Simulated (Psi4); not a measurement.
**HOF (hypofluorous acid): wB97X-D/def2-QZVP (sweep point 5)**

Aim: the vertical ionisation energy of HOF (hypofluorous acid) at wB97X-D/def2-QZVP (sweep point 5), from 2 runs. 

The results are computed with Psi4 1.11.

## Step 1: The molecule

HOF has 3 atoms, charge 0, and is taken as a singlet. As SMILES, `OF`. The coordinates come from a GFN2-xTB relaxation.

Bond lengths: O1–F2 1.386 Å, O1–H3 0.971 Å. Angles: F2–O1–H3 102.3°.

## Step 2: A single-point energy at wB97X-D/def2-QZVP (sweep point 5)

input.inp reads:

```
memory 1.6 GB

molecule geom {
  0 1
  O      0.414430    -0.197140     0.208800
  F     -0.212000     1.020440    -0.004820
  H     -0.202430    -0.823300    -0.203980
  units angstrom
  symmetry c1
}

set {
  basis def2-QZVP
  puream true
  scf_type pk
  dft_radial_points 99
  dft_spherical_points 590
}

e_tot, wfn = energy("wb97x-d", return_wfn=True)
print_variables()
```

Command:

```console
psi4 -n 1 input.inp input.out
```

input.out:

```text
[...]
  Running in c1 symmetry.
[...]
  Nuclear repulsion =   34.420598141556617
[...]
  Multiplicity = 1
[...]
  Nalpha       = 9
  Nbeta        = 9
[...]
    Number of basis functions: 144
[...]
   @RKS iter   1:  -175.52532278849557   -4.32802e-01   2.61061e-03 DIIS/ADIIS
[...]
   @RKS iter   8:  -175.57324125442631   -4.86471e-08   3.46126e-07 DIIS
[...]
    Orbital Energies [Eh]
    ---------------------
    Doubly Occupied:
       1A    -24.856065     2A    -19.361579     3A     -1.375542
       4A     -1.074406     5A     -0.676007     6A     -0.598484
       7A     -0.578870     8A     -0.475171     9A     -0.408160
[...]
  @RKS Final Energy:  -175.57324125442631
   => Energetics <=
    Nuclear Repulsion Energy =             34.4205981415566171
    One-Electron Energy =                -311.8617025100653564
    Two-Electron Energy =                 115.5022737993566864
    DFT Exchange-Correlation Energy =     -13.6343669710892321
    Empirical Dispersion Energy =          -0.0000437141850377
    VV10 Nonlocal Energy =                  0.0000000000000000
    Total Energy =                       -175.5732412544263070
[...]
 Multipole Moments:
 ------------------------------------------------------------------------------------
     Multipole            Electronic (a.u.)      Nuclear  (a.u.)        Total (a.u.)
 ------------------------------------------------------------------------------------
 L = 1.  Multiply by 2.5417464519 to convert [e a0] to [Debye]
 Dipole X            :         -0.3493079           -0.0795225           -0.4288304
 Dipole Y            :          1.1074954           -1.7430680           -0.6355726
 Dipole Z            :          0.0000000            0.0000000            0.0000000
 Magnitude           :                                                    0.7667125
[...]
```

Run time: 28 s. Hardware: 1 thread of Intel Xeon Platinum 8488C (Sapphire Rapids), shared host; peak memory 1.1 GiB.

## Step 3: The doublet cation at the same level

calc.in reads:

```
memory 1.6 GB

molecule m {
  1 2
  O      0.414430    -0.197140     0.208800
  F     -0.212000     1.020440    -0.004820
  H     -0.202430    -0.823300    -0.203980
  symmetry c1
}

set {
  basis def2-QZVP
  reference uks
  puream true
  scf_type pk
  dft_radial_points 99
  dft_spherical_points 590
  maxiter 150
}

energy("wb97x-d")
print_variables()
```

Command:

```console
psi4 calc.in calc.out -n 1
```

calc.out:

```text
[...]
  Running in c1 symmetry.
[...]
  Nuclear repulsion =   34.420598141556617
[...]
  Multiplicity = 2
[...]
  Nalpha       = 9
  Nbeta        = 8
[...]
    Number of basis functions: 144
[...]
   @UKS iter   1:  -175.05011100703175    4.24096e-02   2.50412e-03 DIIS/ADIIS
[...]
   @UKS iter  10:  -175.10542018651901   -2.11001e-07   9.36149e-07 DIIS
[...]
   @S^2 Observed:                7.543005952E-01
[...]
    Orbital Energies [Eh]
    ---------------------
    Alpha Occupied:
       1A    -25.314987     2A    -19.881223     3A     -1.817607
       4A     -1.534198     5A     -1.105901     6A     -1.040310
       7A     -1.027576     8A     -0.896457     9A     -0.894301
    Alpha Virtual:
      10A     -0.382740    11A     -0.183107    12A      0.038241
      13A      0.053528    14A      0.057473    15A      0.080834
      16A      0.181920    17A      0.213547    18A      0.215804
      19A      0.300448    20A      0.352426    21A      0.390109
      22A      0.608066    23A      0.702549    24A      0.714248
      25A      0.730265    26A      0.918257    27A      0.922886
[...]
  @UKS Final Energy:  -175.10542018651901
   => Energetics <=
    Nuclear Repulsion Energy =             34.4205981415566171
    One-Electron Energy =                -304.0265744114886957
    Two-Electron Energy =                 107.8676674694520727
    DFT Exchange-Correlation Energy =     -13.3670676718539898
    Empirical Dispersion Energy =          -0.0000437141850377
    VV10 Nonlocal Energy =                  0.0000000000000000
    Total Energy =                       -175.1054201865190123
[...]
 Multipole Moments:
 ------------------------------------------------------------------------------------
     Multipole            Electronic (a.u.)      Nuclear  (a.u.)        Total (a.u.)
 ------------------------------------------------------------------------------------
 L = 1.  Multiply by 2.5417464519 to convert [e a0] to [Debye]
 Dipole X            :         -0.2400387           -0.0795225           -0.3195612
 Dipole Y            :          0.5893423           -1.7430680           -1.1537257
 Dipole Z            :          0.0000000            0.0000000            0.0000000
 Magnitude           :                                                    1.1971643
[...]
```

It took 45 s on 1 thread of Intel Xeon Platinum 8488C (Sapphire Rapids), shared host; peak memory 1.1 GiB.

## Step 4: Summary of results

At wB97X-D/def2-QZVP (sweep point 5):

| quantity | value |
| --- | --- |
| singlet HOF: total energy | -175.57324 Eh |
| singlet HOF: dipole moment | 1.95 D |
| singlet HOF: HOMO energy | -11.11 eV |
| singlet HOF: LUMO energy | 1.26 eV |
| singlet HOF: HOMO–LUMO gap | 12.36 eV |
| singlet HOF: dispersion energy | -0.11 kJ/mol |
| doublet cation: total energy | -175.10542 Eh |
| doublet cation: HOMO energy (highest over α and β) | -23.97 eV |
| doublet cation: LUMO energy (lowest over α and β) | -14.39 eV |
| doublet cation: dispersion energy | -0.11 kJ/mol |
| doublet cation: ⟨S²⟩ | 0.754 |
| vertical ionisation energy (to the doublet cation) | 12.730 eV |

In words: Removing an electron at fixed nuclei costs 12.73 eV (294 kcal/mol). −ε(HOMO) before ionisation, 11.11 eV, is 1.62 eV below this ionisation energy.
